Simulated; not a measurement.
Results of LDA (plane waves, PAW) for antifluorite Na2Se.

Settings: plane-wave cutoff 520 eV, 8×8×8 k mesh, Fermi–Dirac smearing 0.01 eV, scalar-relativistic PAW data made under PBE.

Pressure at four volumes; x = ln(V/24.444 Å³). One pressure is withheld.

```tsv
V (Å³/atom)	x	P (GPa)
22.977	-0.0619	2.034
24.444	0.0000	0.001
25.422	0.0392	-1.034
25.911	0.0583	?
```

Question: Pass a parabola P(x) through the three rows shown, estimate the bulk modulus and its pressure derivative near zero pressure, and predict the withheld pressure.

Answer: Slopes between the rows: (0.001 − (2.034))/(0.0000 − (-0.0619)) = -32.84 and (-1.034 − (0.001))/(0.0392 − (0.0000)) = -26.40 GPa. Their difference over the span 0.1011 is c = 6.44/0.1011 = 63.7 GPa, so P(x) = 2.034 + (-32.84)(x − (-0.0619)) + 63.7 (x − (-0.0619))(x − (0.0000)). At the middle row B = −dP/dx = −[-32.84 + 63.7 × 0.0619] = 28.9 GPa, and B′ = dB/dP = 2c/B = 4.4. At x = 0.0583 the parabola gives -1.467 GPa; the run gives -1.474 GPa. The Birch–Murnaghan fit to the energies at all volumes has B0 = 28.7 GPa and B′ = 4.3.

Note: the volume lies 7 % below that of the published cell.

The program is a first-principles code.
